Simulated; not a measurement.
# Reading a saddle point

A first-order saddle point of C$_{2}$H$_{2}$ClF$_{3}$, closed shell, PBE0-D4/def2-TZVP, with one imaginary mode of 1819i cm⁻¹:

```xyz
8
angstrom
F -1.7631 -0.3532 -0.0268
C 0.2006 -0.6162 -0.2388
F 0.1366 -0.9168 -1.4920
Cl 0.4909 -1.8884 0.8091
C 0.3323 0.7505 0.1254
F 0.8567 0.9876 1.3502
H 0.7195 1.4048 -0.6522
H -0.9735 0.6316 0.1250
```

Program: an electronic-structure code. Basis: def2-TZVPP and def2-QZVPP. Cores are frozen in the correlated methods. Extrapolation: Hartree–Fock as exp(−7.88 √X), correlation as X^−2.97.

Problem. Which contacts change along the imaginary mode, and what lies on either side? (A judgement: the text doesn't fix the answer.)

Solution. The calculation gives: The step is C₂H₂ClF₃ (FCC(F)(F)Cl) → C₂HClF₂ (FC=C(F)Cl) + HF, with the molecules in contact on both sides. Shortening one way: F1–H8; lengthening the same way: F1–C2, C5–H8.
| pair | one side (Å) | saddle (Å) | other side (Å) |
| --- | --- | --- | --- |
| F1–H8 | 2.58 | 1.27 | 0.93 |
| F1–C2 | 1.34 | 1.99 | 3.25 |
| C5–H8 | 1.09 | 1.31 | 2.26 |

Problem. Which side is lower, and how far does the saddle lie above each? (To be estimated.)

Solution. Computed: The side with F1–C2, C5–H8 short is lower by 1.086 eV; the saddle lies 3.391 eV above it and 2.306 eV above the other (CCSD(T) at an estimated basis limit (MP2 extrapolated from triple and quadruple zeta, plus CCSD(T) − MP2 in triple zeta); electronic energies).

T1 diagnostic: at most 0.018.

For scale, one of the runs: CCSD(T)/def2-TZVPP, 225 basis functions, launched by `dft run in.yaml --threads 4 --pin off --events-out ev --progress --plain --max-ram 9574MiB`. The run took 100 s on 4 CPU threads of a Oxide Virtual Turin-like (shared host), with 4.1 GiB of host memory at its peak.
